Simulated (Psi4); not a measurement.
**B3LYP/6-31G(d) (spherical functions) run of C4H8O (butyraldehyde)**

Aim: the energy change on altering one bond length of C4H8O (butyraldehyde) at B3LYP/6-31G* (spherical functions), from 2 runs. 

The calculation is run with Psi4 1.11.

**1. The system as given**

C4H8O: 13 atoms, total charge 0, spin state singlet. As SMILES, `CCCC=O`. Geometry: relaxed at PBE0-D4/def2-TZVP. This is one conformer, not always the lowest.

Bond lengths: C1–C2 1.520 Å, C2–C3 1.518 Å, C3–C4 1.499 Å, C4–O5 1.201 Å, C1–H6 1.092 Å, C1–H7 1.094 Å, C1–H8 1.091 Å, C2–H9 1.094 Å, C2–H10 1.094 Å, C3–H11 1.099 Å, C3–H12 1.099 Å, C4–H13 1.113 Å. Some angles: C1–C2–C3 113.0°, C2–C3–C4 115.1°, C3–C4–O5 125.2°, C1–C2–H9 109.7°, C1–C2–H10 109.6°, C3–C2–H9 108.7°, C3–C2–H10 108.7°, C2–C1–H6 111.1°, C2–C1–H7 111.1°, C2–C1–H8 111.1°.

**2. Energy and forces at B3LYP/6-31G(d) (spherical functions)**

job.dat

```
memory 1.6 GB

molecule molecule1 {
  0 1
  C     -2.56775986     0.46789619     1.45282144
  C      0.29744289     0.64912092     1.54485111
  C      1.59058248    -1.03141252    -0.38626002
  C      1.37968904    -0.15741419    -3.07326160
  O      0.45296735     1.80317667    -3.74033492
  H     -3.43363237     1.67826577     2.88239926
  H     -3.20195195    -1.46812823     1.80582228
  H     -3.28850140     1.05390026    -0.38833872
  H      0.96961847     0.13322569     3.43041983
  H      0.87966751     2.60498746     1.21887335
  H      0.87777778    -2.97972015    -0.31085995
  H      3.62638443    -1.20451143    -0.01077144
  H      2.20077504    -1.47625405    -4.49112311
  units bohr
  symmetry c1
}

set reference rks
set puream true
set e_convergence 1e-09
set d_convergence 1e-08
set scf_type pk
set dft_radial_points 99
set dft_spherical_points 590

E, wfn = gradient("b3lyp/6-31G*", return_wfn=True)
oeprop(wfn, "QUADRUPOLE", "DIPOLE", "WIBERG_LOWDIN_INDICES")
```

Launch:

```console
$ psi4 -n 1 job.dat job.out
```

job.out, cut to the lines that bear on the results:

```text
[...]
  Running in c1 symmetry.
[...]
  Nuclear repulsion =  176.442068397594483
[...]
  Multiplicity = 1
[...]
  Nalpha       = 20
  Nbeta        = 20
[...]
    Number of basis functions: 86
[...]
   @RKS iter   1:  -232.07402241893465   -3.15357e-01   1.00442e-02 DIIS/ADIIS
[...]
   @RKS iter  12:  -232.45364785651859   -2.50111e-12   9.89234e-09 DIIS
[...]
    Orbital Energies [Eh]
    ---------------------
    Doubly Occupied:
       1A    -19.145326     2A    -10.269997     3A    -10.189645
       4A    -10.177751     5A    -10.162791     6A     -1.051314
       7A     -0.801083     8A     -0.716722     9A     -0.620314
      10A     -0.549819    11A     -0.493826    12A     -0.465179
      13A     -0.440507    14A     -0.415475    15A     -0.404383
      16A     -0.375790    17A     -0.346630    18A     -0.341733
      19A     -0.338140    20A     -0.251970
[...]
  @RKS Final Energy:  -232.45364785651859
   => Energetics <=
    Nuclear Repulsion Energy =            176.4420683975944826
    One-Electron Energy =                -663.2963989807992675
    Two-Electron Energy =                 281.3617773074969364
    DFT Exchange-Correlation Energy =     -26.9610945808107054
    Empirical Dispersion Energy =           0.0000000000000000
    VV10 Nonlocal Energy =                  0.0000000000000000
    Total Energy =                       -232.4536478565185575
[...]
  -Total Gradient:
     Atom            X                  Y                   Z
    ------   -----------------  -----------------  -----------------
       1        0.004654371542    -0.000110812832    -0.000199665099
       2       -0.002152272853    -0.003076125673    -0.003106155153
       3       -0.003910049398     0.005533484747    -0.000706226506
       4       -0.006243481050     0.012771684728     0.000816293694
       5        0.008422531625    -0.017763770399     0.006435473142
       6        0.001284429455    -0.001432052259    -0.001730887540
       7        0.001073177132     0.002146251626    -0.000402189167
       8        0.000824167136    -0.000609951843     0.001801344373
       9       -0.000662832486     0.000397694848    -0.002177542256
      10       -0.000645113771    -0.001922443106     0.000071070028
      11        0.000582667234     0.002155253329    -0.000700817016
      12       -0.002198264754     0.000357998501    -0.001105607422
[...]
 Multipole Moments:
 ------------------------------------------------------------------------------------
     Multipole            Electronic (a.u.)      Nuclear  (a.u.)        Total (a.u.)
 ------------------------------------------------------------------------------------
 L = 1.  Multiply by 2.5417464519 to convert [e a0] to [Debye]
 Dipole X            :          1.8206465           -1.4645418            0.3561047
 Dipole Y            :          1.5265901           -2.2679746           -0.7413845
 Dipole Z            :         -4.9321153            5.4153638            0.4832485
 Magnitude           :                                                    0.9539343
 L = 2.  Multiply by 1.3450342976 to convert [e a0^2] to [Debye ang]
 Quadrupole XX       :       -143.1407041          120.6810897          -22.4596145
 Quadrupole XY       :         24.5182705          -24.9088310           -0.3905605
[...]
```

Run time: 32 s. Hardware: 1 thread of AMD EPYC 9R14 (Zen 4), shared host; peak memory 0.88 GiB.

**3. The distorted shape, same level**

c4h8o.xyz

```xyz
13
C4H8O
C     -1.057042     1.072393     0.736880
C      0.459158     1.168293     0.785580
C      1.143458     0.278993    -0.236320
C      1.031858     0.741493    -1.658220
O      0.541458     1.778993    -2.011220
H     -1.515242     1.712893     1.493380
H     -1.392642     0.047893     0.923680
H     -1.438442     1.382493    -0.237420
H      0.814858     0.895293     1.783380
H      0.767258     2.203293     0.613080
H      0.464500    -1.576800    -0.164500
H      2.220758     0.187393    -0.037620
H      1.466358     0.043593    -2.408520
```

job.py

```python
import psi4

psi4.set_memory('1600 MB')
psi4.set_num_threads(1)
psi4.set_output_file('c4h8o.out', False)

with open('c4h8o.xyz') as f:
    atoms = ''.join(f.readlines()[2:])
m = psi4.geometry('0 1\n' + atoms + 'symmetry c1\nno_reorient\nno_com')

psi4.set_options({
    'basis': '6-31G*',
    'reference': 'rks',
    'puream': True,
    'e_convergence': 1e-09,
    'd_convergence': 1e-08,
    'scf_type': 'pk',
    'dft_radial_points': 99,
    'dft_spherical_points': 590,
})

energy_value, wavefunction = psi4.gradient('b3lyp', molecule=m, return_wfn=True)
psi4.oeprop(wavefunction, 'QUADRUPOLE', 'MAYER_INDICES', 'LOWDIN_CHARGES')
print('gradient / Eh bohr^-1')
print(energy_value.np.round(6))
print(f'energy = {wavefunction.energy():.10f} Eh')
for k, v in sorted(psi4.core.scalar_variables().items()):
    print(f'{k:45s} {v:18.10f}')
```

Launch:

```console
$ python job.py
```

c4h8o.out, cut to the lines that bear on the results:

```text
[...]
  Running in c1 symmetry.
[...]
  Nuclear repulsion =  173.753094407340427
[...]
  Multiplicity = 1
[...]
  Nalpha       = 20
  Nbeta        = 20
[...]
    Number of basis functions: 86
[...]
   @RKS iter   1:  -231.82665423032736   -3.00680e-01   1.07723e-02 DIIS/ADIIS
[...]
   @RKS iter  14:  -232.33617500004306   -1.13687e-12   3.36340e-09 DIIS
[...]
    Orbital Energies [Eh]
    ---------------------
    Doubly Occupied:
       1A    -19.155329     2A    -10.278803     3A    -10.245016
       4A    -10.191368     5A    -10.166528     6A     -1.060643
       7A     -0.803332     8A     -0.716200     9A     -0.627481
      10A     -0.546114    11A     -0.495498    12A     -0.461142
      13A     -0.444561    14A     -0.422825    15A     -0.396681
      16A     -0.370674    17A     -0.355705    18A     -0.346242
      19A     -0.289412    20A     -0.260783
[...]
  @RKS Final Energy:  -232.33617500004306
   => Energetics <=
    Nuclear Repulsion Energy =            173.7530944073404271
    One-Electron Energy =                -657.6267425218538847
    Two-Electron Energy =                 278.3597862178684750
    DFT Exchange-Correlation Energy =     -26.8223131033980735
    Empirical Dispersion Energy =           0.0000000000000000
    VV10 Nonlocal Energy =                  0.0000000000000000
    Total Energy =                       -232.3361750000430561
[...]
  -Total Gradient:
     Atom            X                  Y                   Z
    ------   -----------------  -----------------  -----------------
       1        0.007253577722    -0.001697421351    -0.000844845875
       2        0.002993226812     0.017869094692    -0.004405157375
       3        0.008776259014     0.023326439296    -0.003419423502
       4       -0.003209070722     0.034439885024     0.004215277562
       5        0.010169962030    -0.020667579676     0.002029945309
       6        0.000871737287    -0.002123458614    -0.001649457210
       7       -0.000980302689     0.001627265756     0.000061591897
       8        0.000648116616    -0.000492185977     0.001704571159
       9       -0.000836963345    -0.000135240166    -0.001546692103
      10       -0.002958395358    -0.002227840558     0.003756453571
      11       -0.024156321791    -0.064261412190     0.003842690520
      12        0.003513679752     0.014743398015    -0.002651075552
[...]
```

The script printed:

```text
gradient / Eh bohr^-1
[[ 7.2540e-03 -1.6970e-03 -8.4500e-04]
 [ 2.9930e-03  1.7869e-02 -4.4050e-03]
 [ 8.7760e-03  2.3326e-02 -3.4190e-03]
 [-3.2090e-03  3.4440e-02  4.2150e-03]
 [ 1.0170e-02 -2.0668e-02  2.0300e-03]
 [ 8.7200e-04 -2.1230e-03 -1.6490e-03]
 [-9.8000e-04  1.6270e-03  6.2000e-05]
 [ 6.4800e-04 -4.9200e-04  1.7050e-03]
 [-8.3700e-04 -1.3500e-04 -1.5470e-03]
 [-2.9580e-03 -2.2280e-03  3.7560e-03]
 [-2.4156e-02 -6.4261e-02  3.8430e-03]
 [ 3.5140e-03  1.4743e-02 -2.6510e-03]
 [-2.0830e-03 -3.9800e-04 -1.0930e-03]]
energy = -232.3361750000 Eh
CURRENT ENERGY                                   -232.3361750000
CURRENT REFERENCE ENERGY                         -232.3361750000
DD SOLVATION ENERGY                                 0.0000000000
DFT FUNCTIONAL TOTAL ENERGY                      -232.3361750000
DFT TOTAL ENERGY                                 -232.3361750000
DFT VV10 ENERGY                                     0.0000000000
DFT XC ENERGY                                     -26.8223131034
GRID ELECTRONS ALPHA                               19.9999989235
GRID ELECTRONS BETA                                19.9999989235
GRID ELECTRONS TOTAL                               39.9999978470
NUCLEAR REPULSION ENERGY                          173.7530944073
ONE-ELECTRON ENERGY                              -657.6267425219
PCM POLARIZATION ENERGY                             0.0000000000
PE ENERGY                                           0.0000000000
SCF ITERATION ENERGY                             -232.3361750000
SCF ITERATIONS                                     14.0000000000
SCF TOTAL ENERGY                                 -232.3361750000
TWO-ELECTRON ENERGY                               278.3597862179
XC GRID RADIAL POINTS                              99.0000000000
XC GRID SPHERICAL POINTS                          590.0000000000
XC GRID TOTAL POINTS                           708885.0000000000
```

It took 35 s on 1 thread of AMD EPYC 9R14 (Zen 4), shared host; peak memory 0.86 GiB.

**4. Summary of results**

Level: B3LYP/6-31G* (spherical functions).

```
                                                          quantity          value
                                         first shape: total energy  -232.45365 Eh
                                        first shape: dipole moment         2.42 D
                                          first shape: HOMO energy       -6.86 eV
                                          first shape: LUMO energy       -0.44 eV
                                        first shape: HOMO–LUMO gap        6.42 eV
                             first shape: largest force on an atom     1.064 eV/Å
                                     distorted shape: total energy  -232.33618 Eh
                                    distorted shape: dipole moment         1.85 D
                                      distorted shape: HOMO energy       -7.10 eV
                                      distorted shape: LUMO energy       -2.45 eV
                                    distorted shape: HOMO–LUMO gap        4.65 eV
                         distorted shape: largest force on an atom     3.536 eV/Å
energy change with the C3–H11 bond stretched from 1.099 to 1.977 Å       3.197 eV
```

What this shows: With the C3–H11 bond stretched from 1.099 to 1.977 Å the energy rises by 3.20 eV (308 kJ/mol). The first shape isn't relaxed at this level, so the change isn't measured from a minimum. A restricted reference can't describe the breaking bond well at this length. The largest force (first shape) is 1.06 eV/Å: the shape isn't a stationary point for this species at this level.
